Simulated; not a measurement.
**Energy profile**

The step: CH₂O₂ ([O][CH][OH]) + HF → CH₂O₂ ([O][CH][OH]) + HF; bonds formed: H1–F7, O5–H6; bonds broken: H1–O2, H6–F7 (atoms numbered as in the saddle structure below).

```xyz
7
angstrom
H -0.1822 -1.0548 -0.4388
O 0.5687 -0.3532 -0.9282
C 0.5113 0.6785 -0.2067
H 1.1497 1.5256 -0.4648
O -0.2436 0.7845 0.7968
H -0.7783 -0.2198 0.8272
F -1.0255 -1.3608 0.4146
```

Electronic energies by CCSD(T) at an estimated basis limit (MP2 extrapolated from triple and quadruple zeta, plus CCSD(T) − MP2 in triple zeta), on PBE0-D4/def2-TZVP structures; CH3FO2, singlet; no counterpoise correction. Basis: def2-TZVPP and def2-QZVPP; cores frozen in the correlated methods. Extrapolation: Hartree–Fock as exp(−7.88 √X), correlation as X^−2.97.

(1) Give the profile in kcal/mol, counted from the separated reactants. (An estimate is asked for; the value comes from the calculation.)

The T1 diagnostic stays at or below 0.017.

## Answers

(1) By the calculation:
```tsv
point	kcal/mol
separated: CH2O2 (linked as [O][CH][OH]; H1, O2, C3, H4, O5; singlet) + HF (H6, F7; singlet)	0.00
start structure	-10.90
saddle	-0.11
end structure	-10.90
separated: HF (H1, F7; singlet) + CH2O2 (linked as [O][CH][OH]; O2, C3, H4, O5, H6; singlet)	0.00
```

For scale, one of the runs: CCSD(T)/def2-TZVPP, 166 basis functions, launched by `dft run in.yaml --threads 2 --pin off --events-out ev --progress --plain --max-ram 4352MiB`. Hardware: 2 CPU threads of an Arm Neoverse V1, shared host. Wall time 49 s; peak host memory 1.5 GiB.
